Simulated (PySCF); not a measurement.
# One shape, several levels: BSiH3 (SMILES B[SiH])

Aim: a comparison of 4 runs (UB3LYP/STO-3G, UPBE/STO-3G, UPBE0/STO-3G, UCCSD(T)/STO-3G) of BSiH3. Input form: a Python script.

The calculation is run with PySCF 2.14.0.

8 further runs of the same task are left out: 8 set aside as unsound or not needed.

### 1 The molecule

BSiH3: 5 atoms, total charge 0, spin state triplet. SMILES: `B[SiH]`. The B1–H4 distance was set to 1.764 Å, away from the relaxed value. At this shape a bond of the SMILES string is far longer than usual.

Bond lengths: B1–Si2 1.878 Å, B1–H3 1.179 Å, Si2–H5 1.476 Å. Angles: B1–Si2–H5 134.9°, Si2–B1–H3 120.6°. A long bond or contact: B1–H4 1.764 Å.

### 2 A single-point energy at UB3LYP/STO-3G (run 1)

Input file run.py:

```python
from pyscf import gto, dft

molecule = gto.Mole()
molecule.atom = '''
B     -0.835085    -0.325685     0.349569
Si     0.993244     2.579996    -0.552038
H     -2.908039    -0.160485     1.148640
H      0.498113    -3.363221     0.018992
H      0.474060     5.319626    -0.524373
'''
molecule.verbose = 3
molecule.unit = 'bohr'
molecule.spin = 2
molecule.max_memory = 1860
molecule.basis = 'sto-3g'
molecule.build()

ks = dft.UKS(molecule)
ks.xc = 'b3lyp'
ks.conv_tol = 1e-10
ks.grids.level = 5
ks.kernel()
if not ks.converged:
    ks = ks.newton().run(ks.mo_coeff, ks.mo_occ)

etot = ks.e_tot
print('E = %.10f Eh' % etot)
```

Run with:

```bash
OMP_NUM_THREADS=1 python run.py
```

Output:

```text
WARN: HOMO -0.107382398542491 >= LUMO -0.124214124255344

converged SCF energy = -312.239224145001  <S^2> = 2.0037063  2S+1 = 3.0024698
E = -312.2392241450 Eh
```

Wall time 4.5 s (1 thread of Arm Neoverse V1, shared host); peak memory 0.2 GiB.

### 3 The energy at UPBE/STO-3G (run 2)

Input file input.py:

```python
from pyscf import gto, dft

mol = gto.Mole()
mol.atom = '''
B       -0.441908      -0.172345       0.184984
Si       0.525602       1.365275      -0.292126
H       -1.538868      -0.084925       0.607834
H        0.263590      -1.779740       0.010050
H        0.250862       2.815025      -0.277486
'''
mol.spin = 2
mol.max_memory = 1860
mol.verbose = 3
mol.basis = 'sto-3g'
mol.build()

mf = dft.UKS(mol, xc='pbe')
mf.conv_tol = 1e-10
mf.grids.level = 5
mf.kernel()
if not mf.converged:
    mf = mf.newton().run(mf.mo_coeff, mf.mo_occ)

energy = mf.e_tot
print(f'total energy: {energy:.8f} hartree')
```

Run with:

```bash
OMP_NUM_THREADS=1 python input.py
```

Output:

```text
WARN: HOMO -0.116716173070142 >= LUMO -0.140238797058511

converged SCF energy = -312.023609581778  <S^2> = 2.0034826  2S+1 = 3.0023208
total energy: -312.02360958 hartree
```

Run time: 3.9 s. Hardware: 1 thread of Arm Neoverse V1, shared host; peak memory 0.2 GiB.

### 4 A single-point energy at UPBE0/STO-3G (run 3)

Input file mol.xyz:

```xyz
5
BH3Si
B     -0.441908    -0.172345     0.184984
Si     0.525602     1.365275    -0.292126
H     -1.538868    -0.084925     0.607834
H      0.263590    -1.779740     0.010050
H      0.250862     2.815025    -0.277486
```

Input file input.py:

```python
from pyscf import gto, dft

mol = gto.M(
    atom='mol.xyz',
    basis='sto-3g',
    max_memory=1860,
    verbose=3,
    spin=2,
    charge=0,
)

mf = dft.UKS(mol)
mf.xc = 'pbe0'
mf.grids.level = 5
mf.conv_tol = 1e-10
mf.kernel()
if not mf.converged:
    mf = mf.newton().run(mf.mo_coeff, mf.mo_occ)

e_tot = mf.e_tot
print('E = %.10f Eh' % e_tot)
```

Run with:

```bash
OMP_NUM_THREADS=1 python input.py
```

Output:

```text
WARN: HOMO -0.105212226803498 >= LUMO -0.121798255263304

converged SCF energy = -312.070232197582  <S^2> = 2.0047047  2S+1 = 3.0031348
E = -312.0702321976 Eh
```

Run time: 3.9 s. Hardware: 1 thread of Arm Neoverse V1, shared host; peak memory 0.19 GiB.

### 5 A single-point energy at UCCSD(T)/STO-3G (run 4)

Input file job.py:

```python
from pyscf import gto, cc

mol = gto.M(
    atom='''
B       -0.441908      -0.172345       0.184984
Si       0.525602       1.365275      -0.292126
H       -1.538868      -0.084925       0.607834
H        0.263590      -1.779740       0.010050
H        0.250862       2.815025      -0.277486
''',
    spin=2,
    basis='sto-3g',
    max_memory=1860,
    verbose=4,
    charge=0,
)

mf = mol.UHF()
mf.conv_tol = 1e-10
mf.kernel()
if not mf.converged:
    mf = mf.newton().run(mf.mo_coeff, mf.mo_occ)

mycc = cc.CCSD(mf, frozen=6)
mycc.kernel()
e_t = mycc.ccsd_t()
e_tot = mycc.e_tot + e_t
print('E(%s) = %.9f' % ('CCSD(T)', e_tot))
```

Run with:

```bash
OMP_NUM_THREADS=1 python job.py
```

Output:

```text
PySCF version 2.14.0

[INPUT] num. atoms = 5
[INPUT] num. electrons = 22
[INPUT] charge = 0
[INPUT] spin (= nelec alpha-beta = 2S) = 2
[INPUT] symmetry False subgroup None
[INPUT] Mole.unit = angstrom
[INPUT] Symbol           X                Y                Z      unit          X                Y                Z       unit  Magmom
[INPUT]  1 B     -0.441908000000  -0.172345000000   0.184984000000 AA   -0.835085092254  -0.325684848938   0.349569097427 Bohr   0.0
[INPUT]  2 Si     0.525602000000   1.365275000000  -0.292126000000 AA    0.993243830524   2.579995834716  -0.552038133865 Bohr   0.0
[INPUT]  3 H     -1.538868000000  -0.084925000000   0.607834000000 AA   -2.908039061857  -0.160484991129   1.148639789199 Bohr   0.0
[INPUT]  4 H      0.263590000000  -1.779740000000   0.010050000000 AA    0.498112909174  -3.363221172933   0.018991747552 Bohr   0.0
[INPUT]  5 H      0.250862000000   2.815025000000  -0.277486000000 AA    0.474060475061   5.319626283804  -0.524372543401 Bohr   0.0

[... 27 lines left out ...]
WARN: HOMO -0.0268323548506064 >= LUMO -0.0283230888390446
[... 98 lines left out ...]
converged SCF energy = -311.478881398602  <S^2> = 2.1581943  2S+1 = 3.1036716
[... 12 lines left out ...]
Init t2, MP2 energy = -0.0677342792966787
[... 18 lines left out ...]
UCCSD converged
[... 2 lines left out ...]
E(CCSD(T)) = -311.592732747
```

Wall time 0.96 s (1 thread of Arm Neoverse V1, shared host); peak memory 0.12 GiB.

### 6 Overview of the runs

```
run            level  integration grid  frozen core orbitals  energy (Eh)  dipole moment (D) of the reference  HOMO energy (eV)  LUMO energy (eV)  wall time
  1    UB3LYP/STO-3G                 5                     –  -312.239224                                2.24             -3.29              0.11      4.5 s
  2      UPBE/STO-3G                 5                     –  -312.023610                                2.28             -2.30             -0.72      3.9 s
  3     UPBE0/STO-3G                 5                     –  -312.070232                                2.19             -3.57              0.55      3.9 s
  4  UCCSD(T)/STO-3G                 –                     6  -311.592733                                1.51             -5.80              5.85     0.96 s
```

### 7 Results

| quantity | value |
| --- | --- |
| run 4: total energy | -311.59273 Eh |
| run 4: dipole moment (Hartree–Fock density) | 1.51 D |
| run 4: HOMO energy (Hartree–Fock orbitals) (highest over α and β) | -5.80 eV |
| run 4: LUMO energy (Hartree–Fock orbitals) (lowest over α and β) | 5.85 eV |
| run 4: correlation energy (6 core orbitals frozen) | -113.9 mEh |
| run 4: (T) correction | -1.54 mEh |
| run 4: ⟨S²⟩ of the reference determinant | 2.158 |
| run 4: T1 diagnostic | 0.048 |

Over runs 1, 2, 3 the dipole moment (its size) runs from 2.19 D (UPBE0/STO-3G) to 2.28 D (UPBE/STO-3G). Totals of different functionals can't be ranked against each other. In runs 1, 2, 3, 4 the basis is minimal, so the values are rough. Spin contamination of the reference: run 4 ⟨S²⟩ = 2.16. All runs together took 13 s, the longest 4.5 s.
